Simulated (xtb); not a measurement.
xtb input (GFN1-xTB):

```bash
xtb mol.xyz --gfn 1 --opt tight --chrg 0 --uhf 1
```
mol.xyz:
```
5

C      0.68557570     0.01996936    -0.04302839
O     -0.67114813    -0.11794294     0.00291587
H     -1.09096757     0.74480543    -0.08162056
H      1.12524882     0.98016746     0.19378078
H      1.22144963    -0.90124554     0.12268310
```

End of the output:

```
         :::::::::::::::::::::::::::::::::::::::::::::::::::::
         ::                     SUMMARY                     ::
         :::::::::::::::::::::::::::::::::::::::::::::::::::::
         :: total energy              -8.337924432241 Eh    ::
         :: gradient norm              0.000099518394 Eh/a0 ::
         :: HOMO-LUMO gap              5.380631834808 eV    ::
         ::.................................................::
         :: SCC energy                -8.401208719480 Eh    ::
         :: -> electrostatic           0.033335680957 Eh    ::
         :: repulsion energy           0.063860830070 Eh    ::
         :: dispersion energy         -0.000576542831 Eh    ::
         :: halogen bond corr.         0.000000000000 Eh    ::
         :: add. restraining           0.000000000000 Eh    ::
         :: total charge               0.000000000000 e     ::
         :::::::::::::::::::::::::::::::::::::::::::::::::::::

           -------------------------------------------------
          |                Property Printout                |
           -------------------------------------------------

    * Orbital Energies and Occupations

         #    Occupation            Energy/Eh            Energy/eV
      -------------------------------------------------------------
         1        2.0000           -0.7907992             -21.5187
         2        2.0000           -0.6602190             -17.9655
         3        2.0000           -0.6088211             -16.5669
         4        2.0000           -0.5657692             -15.3954
         5        2.0000           -0.5522544             -15.0276
         6        2.0000           -0.4932867             -13.4230
         7        1.0000           -0.3246237              -8.8335 (HOMO)
         8                         -0.1268891              -3.4528 (LUMO)
         9                         -0.1078954              -2.9360
        10                         -0.0627095              -1.7064
        11                          0.1960969               5.3361
        12                          0.3075602               8.3691
        13                          0.3162859               8.6066
        14                          0.4147519              11.2860
      -------------------------------------------------------------
                  HL-Gap            0.1977346 Eh            5.3806 eV
             Fermi-level           -0.3173558 Eh           -8.6357 eV

  Mulliken/CM5 charges         n(s)   n(p)   n(d)
     1C     0.11007  0.03180   1.011  2.879  0.000
     2O    -0.49229 -0.70278   1.692  4.801  0.000
     3H     0.34886  0.51948   0.651  0.000  0.000
     4H     0.00612  0.06422   0.994  0.000  0.000
     5H     0.02724  0.08727   0.973  0.000  0.000

Wiberg/Mayer (AO) data.
largest (>0.10) Wiberg bond orders for each atom

 ---------------------------------------------------------------------------
     #   Z sym  total        # sym  WBO       # sym  WBO       # sym  WBO
 ---------------------------------------------------------------------------
     1   6 C    3.177 --     2 O    1.193     5 H    0.989     4 H    0.988
     2   8 O    2.085 --     1 C    1.193     3 H    0.872
     3   1 H    0.893 --     2 O    0.872
     4   1 H    1.011 --     1 C    0.988
     5   1 H    1.016 --     1 C    0.989
 ---------------------------------------------------------------------------

Topologies differ in total number of bonds
Writing topology from bond orders to xtbtopo.mol

 dipole moment from electron density (au)
     X       Y       Z
   0.0388   0.8438   0.0464  total (Debye):    2.150

           -------------------------------------------------
Note: The following floating-point exceptions are signalling: IEEE_DENORMAL
normal termination of xtb
          |                Geometry Summary                 |
           -------------------------------------------------

      molecular mass/u    :       31.0339631
   center of mass at/Å    :       -0.0373686      -0.0234551      -0.0151622
  moments of inertia/u·Å² :        0.2619914E+01   0.1700164E+02   0.1933448E+02
rotational constants/cm⁻¹ :        0.6434423E+01   0.9915300E+00   0.8718949E+00

 * 4 selected distances

     #   Z          #   Z                                           value/Å
     1   6 C        2   8 O                                       1.3674539 (max)
     2   8 O        3   1 H                                       0.9658444 (min)
     1   6 C        4   1 H                                       1.0858102
     1   6 C        5   1 H                                       1.0813534

 * 3 distinct bonds (by element types)

   Z      Z             #   av. dist./Å        max./Å        min./Å
   1 H    6 C           2     1.0835818     1.0858102     1.0813534
   1 H    8 O           1     0.9658444     0.9658444     0.9658444
   6 C    8 O           1     1.3674539     1.3674539     1.3674539

optimized geometry written to: xtbopt.xyz

           -------------------------------------------------
          | TOTAL ENERGY               -8.337924432241 Eh   |
          | GRADIENT NORM               0.000099518394 Eh/α |
          | HOMO-LUMO GAP               5.380631834808 eV   |
           -------------------------------------------------

------------------------------------------------------------------------
------------------------------------------------------------------------
 total:
 SCF:
 ANC optimizer:
```
